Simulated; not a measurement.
One arrangement of a pair

The pair of N2 (SMILES N#N, atoms 1–2) and CH2O2 (SMILES OC=O, atoms 3–7), both closed shells, in one local arrangement (a lower one may exist), relaxed at PBE0-D4/def2-TZVP:

N1  (-0.528, -0.322, -2.174)
N2  (-0.109, -0.467, -3.168)
O3  (-0.835, 0.137, 0.953)
C4  (0.438, 0.199, 1.344)
O5  (1.387, 0.097, 0.624)
H6  (-0.842, -0.004, -0.008)
H7  (0.488, 0.359, 2.430)
(Å)

Basis: def2-TZVPPD, with def2-QZVPPD for the basis limit; cores frozen in the correlated methods. B3LYP uses VWN-RPA correlation. Extrapolation: Hartree–Fock as exp(−7.88 √X), correlation as X^−2.97. Interaction energies count from these two fragments, frozen as in the pair, with the counterpoise correction; negative means bound.

Q: What is the interaction energy by CCSD(T) at an estimated basis limit (MP2 extrapolated from triple and quadruple zeta, plus CCSD(T) − MP2 in triple zeta)? (To be estimated.)

A: By the calculation: -8.0 kJ/mol. Hartree–Fock alone gives -1.6 kJ/mol at the basis limit. It counts from the two fragments frozen as in the pair.

The same quantity by other methods in triple zeta, and each one's difference from that estimate:
| method | E_int (kJ/mol) | difference |
| --- | --- | --- |
| PBE-D4 | -9.1 | -1.0 |
| revPBE-D4 | -6.5 | 1.5 |
| BLYP-D4 | -7.3 | 0.8 |
| r2SCAN-D4 | -7.7 | 0.3 |
| B97M-V | -8.5 | -0.5 |
| PBE0-D4 | -8.4 | -0.4 |
| B3LYP-D4 | -7.9 | 0.1 |
| HSE06-D4 | -8.4 | -0.4 |
| wB97X-V | -7.9 | 0.1 |
| wB97M-V | -7.6 | 0.5 |
| B2PLYP | -6.1 | 2.0 |
| HF | -1.6 | 6.5 |
| MP2 | -8.0 | 0.1 |
| CCSD | -6.4 | 1.6 |
| CCSD(T) | -7.4 | 0.6 |
Differences are method less estimate.

Q: Which atoms make the shortest contact between the fragments?

A: N1 and H6, 2.21 Å apart.

Basis-set superposition shift (counterpoise-corrected less uncorrected): CCSD(T) 1.8; MP2 1.8; HF 0.2; PBE0-D4 0.3; wB97M-V 0.3 kJ/mol.

No T1 diagnostic of these runs exceeds 0.017.

For scale, one of the runs: CCSD(T)/def2-TZVPPD, 225 basis functions, launched by `dft run in.yaml --threads 4 --pin off --events-out ev --progress --plain --max-ram 9574MiB`. Time: 45 s of wall clock on 4 CPU threads of an Intel Xeon Platinum 8488C; the host was shared. Peak host memory: 4 GiB.
